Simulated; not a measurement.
Input:

Input:
```yaml
crystal:
  periodic: [false, false, false]
  atoms:
    - {symbol: B, position_ang: [-0.00000000, -0.00000000, -0.19866434]}
    - {symbol: H, position_ang: [0.00000000, 0.00000000, 0.99332168]}
basis:
  gaussian:
    orbitals: aug-cc-pVDZ
magnetization: {spin_polarized: true, initial_magnetization: 2}
correlation: {method: ccsd_t, electrons: outside_noble_gas}
output: {forces: true}
```

Problem. What final total energy does it print?

Solution. -25.16965 Eh (CCSD(T)/aug-cc-pVDZ). The basis has 32 functions.

This is an excited triplet: at this geometry the singlet lies 1.31 eV lower at CCSD(T)/CBS(aug-cc-pVTZ,aug-cc-pVQZ).
